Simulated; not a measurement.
We consider 1T (CdI2-type) HfS2, described by r²SCAN+rVV10 (plane waves, PAW).

Numerical settings: plane-wave cutoff 560 eV, 12×12×6 k mesh (along the axes of the cell as run), Fermi–Dirac smearing 0.01 eV, scalar-relativistic PAW data made under PBE.

Energies at three volumes about the minimum:

| V (Å³/atom) | E − E_lowest (meV/atom) |
|---|---|
| 21.915 | 0.91 |
| 22.363 | 0.00 |
| 22.810 | 0.73 |

Q: Fit a parabola by hand: where is the minimum, and what is the bulk modulus?

A: Slopes: (0.00 − 0.91)/(22.363 − 21.915) = -2.031 and (0.73 − 0.00)/(22.810 − 22.363) = 1.633 meV/Å³. Curvature E″ = 2 × (1.633 − (-2.031))/(22.810 − 21.915) = 8.188 meV/Å⁶. From the middle of the first interval, the slope vanishes at V0 = 22.1390 − (-2.031)/8.188 = 22.387 Å³/atom. B = V0 E″ = 22.387 × 8.188 meV/Å³ × 0.1602 GPa per meV/Å³ = 29.4 GPa. The full Birch–Murnaghan fit to all volumes gives V0 = 22.368 Å³/atom and B0 = 29.1 GPa.

Shape and atoms are relaxed at each volume.

Note: the bulk modulus comes from volumes at which shape and atoms were relaxed.
